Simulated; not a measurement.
Job for the program: R-B3LYP/def2-TZVPPD on H2S (SMILES S). Files ending in .json are basis or fitting sets from the Basis Set Exchange.

Input:
```yaml
crystal:
  periodic: [false, false, false]
  atoms:
    - {symbol: S, position_ang: [0.57769335, 0.40834925, 2.87179427]}
    - {symbol: H, position_ang: [1.08352180, -0.80034096, 3.17395051]}
    - {symbol: H, position_ang: [-0.56925376, 0.17252815, 3.53285216]}
basis:
  gaussian:
    orbitals: def2-TZVPPD.json
hamiltonian:
  xc: {name: B3LYP}
scf: {lower_state_search: off}
```

Question: Predict the final total energy.

Answer: -399.4280 hartree.
